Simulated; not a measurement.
The input, for the program:

```yaml
crystal:
  periodic: [false, false, false]
  atoms:
    - {symbol: Mg, position_ang: [0.000000, 0.000000, 0.497391]}
    - {symbol: Mg, position_ang: [0.000000, 0.000000, -2.968448]}
    - {symbol: H, position_ang: [0.000000, 0.000000, 2.471057]}
basis:
  gaussian: {orbitals: cc-pVDZ}
magnetization: {spin_polarized: true, initial_magnetization: 1}
correlation: {method: mp2, electrons: valence}
scf: {lower_state_search: off}
```

```sh
$ dft run in.yaml --threads 1 --pin off --events-out ev --progress --plain --max-ram 2393MiB
```

Output:

```
these checks for a lower state are left out or cut short: stability, starts, cluster_reference, orbital_swaps, neighbouring_geometries, increment
370 factors; integrals over basis functions are off by at most 1.4e-3 eV
mean field evaluation 1: about -10877.0679 eV, gradient 4.8e0 eV
mean field evaluation 2: about -10877.0914 eV, gradient 4.9e0 eV
mean field evaluation 4: about -10877.7886 eV, gradient 1.1e0 eV
mean field evaluation 8: about -10877.8977 eV, gradient 1.5e-1 eV
mean field evaluation 16: about -10877.9003 eV, gradient 2.6e-6 eV
mean field -10877.90032543 eV, -399.7554636538 hartree, gradient 2.6e-6 eV, S^2 0.858611; 0 other end points of the search recorded, 0 dependent functions left out
2 core orbitals not correlated: weight in the atoms' cores, before any rotation towards them, 1.000 or more for the frozen orbitals, at most 0.000 for the correlated occupied ones
reference -10877.90032543 eV, -399.7554636538 hartree; 11, 10 occupied and 28, 29 virtual orbitals, 370 factors
second order -1.46813317 eV of doubles, -0.00000000 eV of singles
Total energy: -10879.36845859 eV, -399.8094165525 hartree
Checks for a lower state left out: stability, starts, cluster_reference, orbital_swaps, neighbouring_geometries, increment
```

Ran on 1 thread of Arm Neoverse V1, shared host: 0.24 s wall, 0.05 GiB peak host memory.
